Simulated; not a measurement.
`N=COCF`. Total charge 0; spin multiplicity 1.

Z-matrix (Å, degrees):
```
C
F 1 1.350
O 1 1.397 2 106.3
H 1 1.096 2 108.9 3 119.2
H 1 1.096 2 108.9 3 -119.2
C 3 1.349 1 117.2 2 179.9
N 6 1.258 3 130.3 1 0.0
H 6 1.088 3 109.0 1 -180.0
H 7 1.017 6 114.4 3 -0.0
```

(1) What are the harmonic wavenumbers in cm⁻¹ at PBE0-D4/def2-TZVP (finite differences of forces, unscaled)? (An estimate is asked.)

(2) Is this a minimum?

(3) Give the ideal-gas thermochemistry at 298.15 K and 1 bar (rigid rotor, harmonic oscillator; point group Cs, symmetry number 1).

Results:

(1) The calculation gave: 69, 234, 252, 457, 715, 844, 1023, 1064, 1131, 1169, 1172, 1272, 1273, 1417, 1451, 1534, 1734, 3023, 3081, 3178, 3529.

(2) Yes, all 21 modes are real.

(3) Zero-point energy 177.2 kJ/mol; H(298) − E = 193.4 kJ/mol; entropy 307.8 J/(mol·K), of which translation 163.0, rotation 105.5, vibration 39.3; G(298) − E = 101.6 kJ/mol. Modes under 100 cm⁻¹ are hindered rotations or soft bends, so the harmonic entropy is rough.

Wall times of runs on this molecule (9 atoms): PBE0-D4/def2-TZVP relaxation, 32 s; PBE0-D4/def2-TZVP vibrational analysis, 2.2 min. They ran on 2 threads of Arm Neoverse V1. The hosts were shared, so the times are rough. The program was a development build.
